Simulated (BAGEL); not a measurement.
**B3LYP/6-31G(d) (density fitting with cc-pvqz-jkfit, spherical functions) run of C2H5O− (SMILES CC[O-])**

What is the energy change on altering one bond length of C2H5O− at B3LYP/6-31G* (density fitting with cc-pvqz-jkfit, spherical functions)? 

Program for the calculation: BAGEL 1.2.2.

1 further run of the same task is left out (set aside as unsound or not needed). Runs told in other sessions of the task aren't counted.

### 1 The system as given

The species is C2H5O− (8 atoms), meant as a singlet with charge -1. SMILES: `CC[O-]`. Geometry: relaxed at PBE0-D4/def2-TZVPD.

Bond lengths: C1–C2 1.548 Å, C2–O3 1.325 Å, C1–H4 1.103 Å, C1–H5 1.097 Å, C1–H6 1.097 Å, C2–H7 1.138 Å, C2–H8 1.138 Å. Some angles: C1–C2–O3 114.4°, C1–C2–H7 104.5°, C1–C2–H8 104.5°, O3–C2–H7 114.8°, O3–C2–H8 114.8°, C2–C1–H4 112.2°, C2–C1–H5 109.5°, C2–C1–H6 109.5°, H7–C2–H8 102.5°, H4–C1–H5 108.9°.

### 2 The energy at B3LYP/6-31G(d) (density fitting with cc-pvqz-jkfit, spherical functions)

job.json

```json
{ "bagel" : [

{
  "title" : "molecule",
  "basis" : "6-31gs.json",
  "df_basis" : "cc-pvqz-jkfit",
  "angstrom" : "true",
  "geometry" : [
    { "atom" : "C", "xyz" : [   -0.440680,    0.576090,   -0.258010 ] },
    { "atom" : "C", "xyz" : [    0.455590,   -0.573780,    0.261950 ] },
    { "atom" : "O", "xyz" : [    1.696460,   -0.210870,    0.553250 ] },
    { "atom" : "H", "xyz" : [   -1.463760,    0.234370,   -0.488810 ] },
    { "atom" : "H", "xyz" : [    0.003400,    1.006710,   -1.163790 ] },
    { "atom" : "H", "xyz" : [   -0.492690,    1.370710,    0.496300 ] },
    { "atom" : "H", "xyz" : [    0.369470,   -1.383990,   -0.532330 ] },
    { "atom" : "H", "xyz" : [   -0.127780,   -1.019260,    1.131420 ] }
  ]
},
{
  "title" : "ks",
  "xc_func" : "b3lyp",
  "charge" : -1
},
{
  "title" : "print",
  "file" : "orbitals.molden",
  "orbitals" : "true"
}

]}
```

The basis set 6-31G* is read from a file made from the Basis Set Exchange's data (not shown).

On the command line:

```sh
$ BAGEL_NUM_THREADS=1 BAGEL job.json > job.out
```

The log of the run:

```text
* using 1 threads per process

  ===============================================================
  ===============================================================

  *** Geometry ***

  { "atom" : "C", "xyz" : [     -0.832765,      1.088652,     -0.487568 ] },
  { "atom" : "C", "xyz" : [      0.860940,     -1.084287,      0.495014 ] },
  { "atom" : "O", "xyz" : [      3.205845,     -0.398487,      1.045491 ] },
  { "atom" : "H", "xyz" : [     -2.766106,      0.442895,     -0.923717 ] },
  { "atom" : "H", "xyz" : [      0.006425,      1.902406,     -2.199244 ] },
  { "atom" : "H", "xyz" : [     -0.931049,      2.590266,      0.937871 ] },
  { "atom" : "H", "xyz" : [      0.698197,     -2.615362,     -1.005958 ] },
  { "atom" : "H", "xyz" : [     -0.241469,     -1.926122,      2.138074 ] },

  Number of auxiliary basis functions:      573

  Since a DF basis is specified, we compute 2- and 3-index integrals:
    o Being stored without compression. Storage requirement is 0.012 GB

  Number of basis functions:       52
  Number of electrons      :       25

    * METHOD: MOLECULE                             0.28

  *** Kohn-Sham DFT ***

    * Removing 14088 points whose weight is below 1.00e-10
    * Grid points: 105160

  === Nuclear Repulsion ===
    74.4116173354

       - DIIS with orbital gradients will be used.

  === KS iteration (b3lyp / 6-31gs.json) ===
      0       -130.82638565          0.17757871           0.21
      1       -119.71259453          0.15278985           0.20
      2       -116.91419445          0.23393981           0.20
      3       -139.18040923          0.19689978           0.20
      4       -145.62898837          0.18071018           0.20
      5       -141.35389668          0.19963697           0.20
      6       -141.73513280          0.19882472           0.19
      7       -110.66311251          0.23217999           0.20
      8       -150.65796167          0.10499841           0.19
      9       -153.81137464          0.05123611           0.19
     10       -154.31911425          0.01773170           0.20
     11       -154.38288390          0.00655589           0.20
     12       -154.38223680          0.00673345           0.19
     13       -154.39165513          0.00219949           0.20
     14       -154.39275314          0.00015343           0.21
     15       -154.39275794          0.00001924           0.20
     16       -154.39275800          0.00000630           0.21
     17       -154.39275800          0.00000241           0.20
     18       -154.39275800          0.00000051           0.20
     19       -154.39275800          0.00000026           0.20
     20       -154.39275800          0.00000018           0.20
     21       -154.39275800          0.00000002           0.21
     22       -154.39275800          0.00000001           0.21
     23       -154.39275800          0.00000000           0.22
    * SCF iteration converged.

    * Permanent dipole moment:
           (    1.182768,    -0.376102,     0.435961) a.u.

    * METHOD: KS                                   5.24

    * METHOD: PRINT                                0.01

  ===============================================================
```

It took 5.7 s on 1 thread of Arm Neoverse V1, shared host; peak memory 0.27 GiB.

### 3 The distorted shape at the same level

calc.json

```json
{ "bagel" : [

{
  "title" : "molecule",
  "basis" : "6-31gs.json",
  "df_basis" : "cc-pvqz-jkfit",
  "angstrom" : true,
  "geometry" : [
    { "atom" : "C", "xyz" : [   -1.157672,    1.495955,   -0.673964 ] },
    { "atom" : "C", "xyz" : [    0.455590,   -0.573780,    0.261950 ] },
    { "atom" : "O", "xyz" : [    1.696460,   -0.210870,    0.553250 ] },
    { "atom" : "H", "xyz" : [   -2.180752,    1.154235,   -0.904764 ] },
    { "atom" : "H", "xyz" : [   -0.713592,    1.926575,   -1.579744 ] },
    { "atom" : "H", "xyz" : [   -1.209682,    2.290575,    0.080346 ] },
    { "atom" : "H", "xyz" : [    0.369470,   -1.383990,   -0.532330 ] },
    { "atom" : "H", "xyz" : [   -0.127780,   -1.019260,    1.131420 ] }
  ]
},
{ "title" : "ks", "xc_func" : "b3lyp", "charge" : -1 },
{ "title" : "print", "file" : "orbitals.molden", "orbitals" : true }

]}
```

The basis set 6-31G* is read from a file made from the Basis Set Exchange's data (not shown).

On the command line:

```sh
$ BAGEL_NUM_THREADS=1 BAGEL calc.json > calc.out
```

The log of the run:

```text
* using 1 threads per process

  ===============================================================
  ===============================================================

  *** Geometry ***

  { "atom" : "C", "xyz" : [     -2.187683,      2.826945,     -1.273607 ] },
  { "atom" : "C", "xyz" : [      0.860940,     -1.084287,      0.495014 ] },
  { "atom" : "O", "xyz" : [      3.205845,     -0.398487,      1.045491 ] },
  { "atom" : "H", "xyz" : [     -4.121024,      2.181188,     -1.709756 ] },
  { "atom" : "H", "xyz" : [     -1.348493,      3.640699,     -2.985284 ] },
  { "atom" : "H", "xyz" : [     -2.285968,      4.328559,      0.151832 ] },
  { "atom" : "H", "xyz" : [      0.698197,     -2.615362,     -1.005958 ] },
  { "atom" : "H", "xyz" : [     -0.241469,     -1.926122,      2.138074 ] },

  Number of auxiliary basis functions:      573

  Since a DF basis is specified, we compute 2- and 3-index integrals:
    o Being stored without compression. Storage requirement is 0.012 GB

  Number of basis functions:       52
  Number of electrons      :       25

    * METHOD: MOLECULE                             0.28

  *** Kohn-Sham DFT ***

    * Removing 11800 points whose weight is below 1.00e-10
    * Grid points: 107448

  === Nuclear Repulsion ===
    61.4940236958

       - DIIS with orbital gradients will be used.

  === KS iteration (b3lyp / 6-31gs.json) ===
      0       -132.08129974          0.15520748           0.20
      1       -103.19588969          0.13070514           0.20
      2       -113.38045670          0.19960005           0.19
      3       -127.96512096          0.14146012           0.21
      4       -133.37663781          0.12410992           0.20
      5       -140.43204123          0.13764616           0.20
      6       -140.56268177          0.13730238           0.20
      7        -90.92725298          0.14429902           0.20
      8       -136.37713959          0.11706500           0.20
      9       -150.69182706          0.11081951           0.20
     10       -152.42866747          0.07556654           0.20
     11       -153.09339802          0.05683523           0.21
     12       -153.58663935          0.03803910           0.21
     13       -145.73455467          0.11389392           0.20
     14       -154.11339382          0.02951130           0.20
     15       -154.28335453          0.00858167           0.20
     16       -154.30901539          0.00321856           0.20
     17       -154.31281517          0.00070899           0.20
     18       -154.31291426          0.00037631           0.20
     19       -154.31294321          0.00004855           0.20
     20       -154.31294387          0.00000627           0.20
     21       -154.31294388          0.00000236           0.20
     22       -154.31294388          0.00000387           0.20
     23       -154.31294389          0.00000031           0.20
     24       -154.31294389          0.00000021           0.20
     25       -154.31294389          0.00000003           0.20
     26       -154.31294389          0.00000001           0.20
    * SCF iteration converged.

    * Permanent dipole moment:
           (    0.266770,     0.503614,    -0.030666) a.u.

    * METHOD: KS                                   5.81

    * METHOD: PRINT                                0.01

  ===============================================================
```

Run time: 6.3 s. Hardware: 1 thread of Arm Neoverse V1, shared host; peak memory 0.28 GiB.

### 4 Outcome

Level: B3LYP/6-31G* (density fitting with cc-pvqz-jkfit, spherical functions).

| quantity | value |
| --- | --- |
| first shape: total energy | -154.39276 Eh |
| first shape: HOMO energy | 2.11 eV |
| first shape: LUMO energy | 8.19 eV |
| first shape: HOMO–LUMO gap (to an unbound level, set by the basis) | 6.08 eV |
| distorted shape: total energy | -154.31294 Eh |
| distorted shape: HOMO energy | 1.36 eV |
| distorted shape: LUMO energy | 5.02 eV |
| distorted shape: HOMO–LUMO gap (to an unbound level, set by the basis) | 3.67 eV |
| energy change with the C1–C2 bond stretched from 1.548 to 2.786 Å | 2.172 eV |

With the C1–C2 bond stretched from 1.548 to 2.786 Å the energy rises by 2.17 eV (210 kJ/mol). The first shape isn't relaxed at this level, so the change isn't measured from a minimum. The HOMO (first shape) lies at positive energy, 2.11 eV, from the functional's self-interaction, a short basis or an electron that isn't bound; only total energies against the neutral tell. The HOMO (distorted shape) lies at positive energy, 1.36 eV, from the functional's self-interaction, a short basis or an electron that isn't bound; only total energies against the neutral tell.
